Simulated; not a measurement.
Consider the cohesive energy of Au (fcc, Fm-3m) (energy to part it into free atoms). Reaction: Au (fcc) → Au (atom). The value is per atom of the solid.

Au (fcc, Fm-3m), 1 atom in the cell, k-point mesh 26×26×26 on the run's own vectors.
```
CELL_PARAMETERS angstrom
      0.00000     2.07896     2.07896
      2.07896     0.00000     2.07896
      2.07896     2.07896     0.00000
ATOMIC_POSITIONS crystal
  Au 0.00000 0.00000 0.00000
```

An isolated Au atom (doublet) in a box of 11 × 11 × 12 Å.

All numbers come from an electronic-structure code, plane waves with PAW, its PAW set soft_1, cutoff 420 eV, 500 eV for r2SCAN. The structures are at rest with PBE; other levels are single points on them. Neutral cells; Fermi-Dirac smearing of at most 0.10 eV in the solids, energies taken to zero width. The lattices are those relaxed with PBE, so at other levels the solids can be strained, which adds to the spread. A dispersion term (D3(BJ), or D4 for r2SCAN) was computed beside these levels and is taken off wherever the name lacks it. Nuclei at rest; no vibrational terms. The runs are scalar-relativistic, without spin-orbit coupling.

Task: What value does PBE give?

Result: 3.05 eV/atom, for Au (fcc) → Au (atom).

Task: How does the value move with the functional?

Result: 
```
Functional  value (eV/atom)  less PBE
----------  ---------------  --------
r2SCAN                 3.42      0.37
```

The levels shown span 0.37 eV/atom, from PBE (3.05) to r2SCAN (3.42).
